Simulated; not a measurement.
Input (PBE0/def2-TZVPD):

Input:
```yaml
crystal:
  periodic: [false, false, false]
  atoms:
    - {symbol: C, position_ang: [0.00157892, 1.37890846, -0.51669082]}
    - {symbol: S, position_ang: [0.00022170, 0.00210942, 0.66008152]}
    - {symbol: C, position_ang: [-0.00192304, -1.38218263, -0.50786606]}
    - {symbol: H, position_ang: [0.00294044, 2.29930409, 0.06551542]}
    - {symbol: H, position_ang: [0.89298680, 1.35708081, -1.14457101]}
    - {symbol: H, position_ang: [-0.89029797, 1.35934449, -1.14397930]}
    - {symbol: H, position_ang: [-0.00289150, -2.29883840, 0.08021161]}
    - {symbol: H, position_ang: [-0.89375252, -1.36436649, -1.13527401]}
    - {symbol: H, position_ang: [0.88953225, -1.36663016, -1.13586572]}
basis:
  gaussian:
    orbitals: def2-TZVPD
hamiltonian:
  xc: {name: PBE0}
total_charge: -1
magnetization: {spin_polarized: true, initial_magnetization: 1}
```

Output:

```
WARN dft: RAYON_NUM_THREADS=4 ignored (pool sized by the plan → 4); use --threads N
Functional definition: PBE0
integrals: 0.07 GiB planned
969 factors; their error is unknown
mean field: 0.98 GiB planned
mean field evaluation 1: about -12997.6530 eV, gradient 2.5e1 eV
mean field evaluation 2: about -12996.8284 eV, gradient 2.9e1 eV
mean field evaluation 4: about -13000.7335 eV, gradient 7.5e-1 eV
mean field evaluation 8: about -13000.7565 eV, gradient 2.7e-1 eV
mean field evaluation 16: about -13000.7570 eV, gradient 6.3e-4 eV
mean field evaluation 32: about -13000.2933 eV, gradient 2.2e0 eV
mean field evaluation 64: about -13000.7089 eV, gradient 1.7e0 eV
mean field evaluation 96: about -13000.7169 eV, gradient 7.2e-1 eV
mean field -13000.75697431 eV, -477.7690065765 hartree, gradient 3.7e-6 eV, S^2 0.750229; 13 other end points of the search recorded, 0 dependent functions left out
reference -13000.75701294 eV, -477.7690079960 hartree; 18, 17 occupied and 156, 157 virtual orbitals, 969 factors
Total energy: -13000.75701294 eV, -477.7690079960 hartree
```
